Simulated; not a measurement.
Job for the program: R-SVWN5/def2-TZVPPD on H2S (SMILES S). Files ending in .json are basis or fitting sets from the Basis Set Exchange.

Input:
```yaml
crystal:
  periodic: [false, false, false]
  atoms:
    - {symbol: S, position_ang: [-0.92738335, -0.37619107, 2.72897483]}
    - {symbol: H, position_ang: [-0.51066578, 0.73171395, 3.36578545]}
    - {symbol: H, position_ang: [-0.06740382, -1.16488225, 3.39604866]}
basis:
  gaussian:
    orbitals: def2-TZVPPD.json
hamiltonian:
  xc: {name: SVWN5}
scf: {lower_state_search: off}
```

The log:

```
WARN dft: RAYON_NUM_THREADS=1 ignored (pool sized by the plan → 1); use --threads N
Functional definition: SVWN5
these checks for a lower state are left out or cut short: stability, starts, cluster_reference, orbital_swaps, neighbouring_geometries, increment
integrals: 0.01 GiB planned
436 factors; their error is unknown
mean field: 0.15 GiB planned
mean field evaluation 1: about -10829.6130 eV, gradient 1.8e1 eV
mean field evaluation 2: about -10829.4116 eV, gradient 2.2e1 eV
mean field evaluation 4: about -10830.5044 eV, gradient 1.1e0 eV
mean field evaluation 8: about -10830.4965 eV, gradient 1.7e-3 eV
mean field -10830.49645294 eV, -398.0134034714 hartree, gradient 1.2e-6 eV, S^2 0.000000; 0 other end points of the search recorded, 0 dependent functions left out
reference -10830.49649916 eV, -398.0134051700 hartree; 9, 9 occupied and 76, 76 virtual orbitals, 436 factors
Total energy: -10830.49649916 eV, -398.0134051700 hartree
Checks for a lower state left out: stability, starts, cluster_reference, orbital_swaps, neighbouring_geometries, increment
```

The calculation finished and met its thresholds.

Cost: around 0.4 core-seconds (rough).
